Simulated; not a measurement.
Rock-salt NaI: smallest direct gap on the k points sampled by level of theory

No measured value is used here.

```
level (code)           value (eV)
---------------------  ----------
PBE                 3.64
r²SCAN              4.43
HSE06               4.67
Hartree–Fock       10.82
G0W0@r²SCAN            ?
```

Some entries are withheld; supply them.


- G0W0@r²SCAN, value (eV): 6.08 ± 0.004

Computed values are for a static lattice. Spin–orbit coupling is included only where a level's name says +SOC; with heavier elements it mostly lowers gaps and can invert bands.  A ± on a computed value is a rough bar: the spread of its extrapolation, a floor set from checks against published values, or a statistical error. Values are at the measured cell. Cutoffs and k meshes differ between the levels. The program's density-functional and Hartree–Fock values are scalar-relativistic unless marked +SOC, with PAW data made under PBE.
